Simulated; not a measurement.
## Nudged elastic band run: H$_{6}$N$_{3}$P

input.yaml

```yaml
crystal:
  periodic: [false, false, false]
  atoms:
    - { symbol: "N", position_ang: [-1.058033, -0.112674, -1.124295] }
    - { symbol: P, position_ang: [0.572551, -0.091347, -0.585351] }
    - { symbol: "N", position_ang: [0.281706, -1.264269, 0.679236] }
    - { symbol: "N", position_ang: [0.850896, 1.189801, 0.52406] }
    - { symbol: H, position_ang: [-1.251243, 0.386444, -1.988126] }
    - { symbol: H, position_ang: [-1.798763, 0.005094, -0.431952] }
    - { symbol: H, position_ang: [1.117926, -1.403809, 1.246218] }
    - { symbol: H, position_ang: [0.003058, -2.163118, 0.28597] }
    - { symbol: H, position_ang: [0.16846, 1.342601, 1.267708] }
    - { symbol: H, position_ang: [1.196441, 2.060178, 0.129431] }
basis:
  gaussian: { orbitals: def2-SVP }
hamiltonian:
  xc: b3lyp
  dispersion: d4
neb:
  order_check: false
  images: 5
  f_tol: 0.05
  max_iterations: 60
  initial_path: idpp
  final_atoms:
    - { symbol: "N", position_ang: [-1.06269059, -0.18419425, -1.17790923] }
    - { symbol: P, position_ang: [0.54536805, -0.05504848, -0.59353308] }
    - { symbol: "N", position_ang: [0.26733359, -1.21062285, 0.69959337] }
    - { symbol: "N", position_ang: [0.62613622, 1.34570148, 0.38950255] }
    - { symbol: H, position_ang: [-1.23289073, 0.32898724, -2.03957181] }
    - { symbol: H, position_ang: [-1.80491696, -0.00929605, -0.49815951] }
    - { symbol: H, position_ang: [1.11996795, -1.38204891, 1.2337803] }
    - { symbol: H, position_ang: [-0.05168754, -2.10441758, 0.32363934] }
    - { symbol: H, position_ang: [1.47750291, 1.89600883, 0.35044794] }
    - { symbol: H, position_ang: [0.1988761, 1.32383158, 1.31510913] }
```

Command:

```bash
$ dft run input.yaml --threads 1 --pin off --max-ram 2048MiB --backend cpu --events-out ev --progress --plain --runs-dir out
```

Output, in part (warnings, iteration lines, the closing report on the highest movable image, with atoms numbered from 0):

```
NEB end point (image 0): max|allowed force component| = 6.360e-3 eV/Å (the criterion of neb.relax_end_points is 1.000e-2)
NEB end point (image 6): max|allowed force component| = 1.234e-2 eV/Å (the criterion of neb.relax_end_points is 1.000e-2)
NEB iter   1: max|band force component| = 1.923e0 eV/Å  barrier→ = 0.5939 eV  barrier← = 0.5657 eV  Δτ_max = 0.1411 Å  (174 SCF iters)
NEB iter   2: max|band force component| = 1.181e0 eV/Å  barrier→ = 0.4511 eV  barrier← = 0.4229 eV  Δτ_max = 0.1987 Å  (133 SCF iters)
NEB iter   3: max|band force component| = 3.070e-1 eV/Å  barrier→ = 0.3951 eV  barrier← = 0.3669 eV  CI = image 3  Δτ_max = 0.1325 Å  (135 SCF iters)
NEB iter   4: max|band force component| = 2.928e-1 eV/Å  barrier→ = 0.3795 eV  barrier← = 0.3513 eV  CI = image 3  Δτ_max = 0.0453 Å  (129 SCF iters)
NEB iter   5: max|band force component| = 1.286e-1 eV/Å  barrier→ = 0.3709 eV  barrier← = 0.3427 eV  CI = image 3  Δτ_max = 0.0588 Å  (125 SCF iters)
NEB iter   6: max|band force component| = 5.733e-2 eV/Å  barrier→ = 0.3685 eV  barrier← = 0.3403 eV  CI = image 3  Δτ_max = 0.0151 Å  (126 SCF iters)
NEB iter   7: max|band force component| = 2.614e-2 eV/Å  barrier→ = 0.3678 eV  barrier← = 0.3396 eV  CI = image 3  Δτ_max = 0.0000 Å  (247 SCF iters)
Total energy: -13851.26756462 eV, -509.0246942735 hartree
Atom 0 at    -0.691098     0.007303    -1.352852 Å, force     0.012549    -0.001286    -0.013843 eV/Å
Atom 1 at     0.717881    -0.262718    -0.436203 Å, force    -0.002699     0.003668     0.012464 eV/Å
Atom 2 at    -0.083868    -1.182524     0.842806 Å, force     0.019015    -0.003551     0.017678 eV/Å
Atom 3 at     0.954937     1.227947     0.467804 Å, force    -0.014608    -0.008426    -0.013844 eV/Å
Atom 4 at    -0.581908     0.262038    -2.328320 Å, force    -0.010669    -0.002108     0.000196 eV/Å
Atom 5 at    -1.524031     0.394763    -0.909952 Å, force     0.002291     0.004370     0.002698 eV/Å
Atom 6 at     0.587972    -1.438409     1.571149 Å, force    -0.005802    -0.004702    -0.000288 eV/Å
Atom 7 at    -0.426171    -2.066021     0.455969 Å, force    -0.004212     0.011560    -0.010939 eV/Å
Atom 8 at     0.882025     1.086937     1.477698 Å, force     0.000105     0.000968     0.000946 eV/Å
Atom 9 at     0.247261     1.919585     0.214800 Å, force     0.004029    -0.000493     0.004931 eV/Å
Dipole moment:    -0.309227    -0.027707     0.045807 e Å
```

The forces met the threshold. A vibrational analysis at the climbing image gives one clearly imaginary mode, 379i cm⁻¹: a first-order saddle point.

Final band (atoms are numbered from 1 in the order of the input):

| image | path coordinate (Å) | energy (kJ/mol) | dihedral N1–P2–N4–H9 (°) |
| --- | --- | --- | --- |
| 0 | 0.00 | 0.0 | 45 |
| 1 | 0.56 | 7.0 | 65 |
| 2 | 1.12 | 25.5 | 89 |
| 3 | 1.69 | 35.5 | 116 |
| 4 | 2.32 | 24.5 | 149 |
| 5 | 2.96 | 8.5 | -178 |
| 6 | 3.59 | 2.7 | -143 |

Run time: 2.1 min on 1 thread of Arm Neoverse V1, on a shared host, peak memory 0.18 GiB.
